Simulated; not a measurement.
What does this script print? It uses the program's Python interface.

Script `c3h7os.py`:
```python
"""Conformer energies of C3H7OS(-)."""

import dft as az
from rdkit import Chem
from rdkit.Chem import AllChem


def main() -> None:
    rd = Chem.AddHs(Chem.MolFromSmiles("COCC[S-]"))
    ids = list(AllChem.EmbedMultipleConfs(rd, numConfs=20, randomSeed=948, pruneRmsThresh=0.4))
    field = [energy for _, energy in AllChem.MMFFOptimizeMoleculeConfs(rd)]
    distinct = {round(e, 2): i for i, e in zip(ids, field)}
    chosen = sorted(distinct.items())[:3]
    found = []
    for force_field, index in chosen:
        c3h7os = az.Crystal.molecule()
        for atom, xyz in zip(rd.GetAtoms(), rd.GetConformer(index).GetPositions()):
            c3h7os = c3h7os.atom(atom.GetSymbol(), xyz.round(5).tolist())
        base = c3h7os.calculation().basis(gaussian="cc-pVDZ").functional("b3lyp").charge(-1)
        found.append(base.run(threads=1).report["free_energy_ev"])
    print("conformer   MMFF (kcal/mol)   this level (kcal/mol)")
    for (force_field, index), e in zip(chosen, found):
        print(f"{index:9d} {force_field - chosen[0][0]:17.2f} {23.060548 * (e - min(found)):17.3f}")


if __name__ == "__main__":
    main()
```

```console
$ python c3h7os.py
conformer   MMFF (kcal/mol)   this level (kcal/mol)
        6              0.00             3.586
        3              0.18             0.531
        1              0.24             0.000
```

The settings weren't tested for convergence. The conformers keep their force-field geometries. b3lyp holds the VWN-RPA fit, as in Gaussian; the form of ORCA and Turbomole is b3lyp5. Anions want diffuse functions, which this basis lacks. Timing: 10 s on 1 thread of Arm Neoverse V2, on a shared host, peak memory 0.34 GiB.
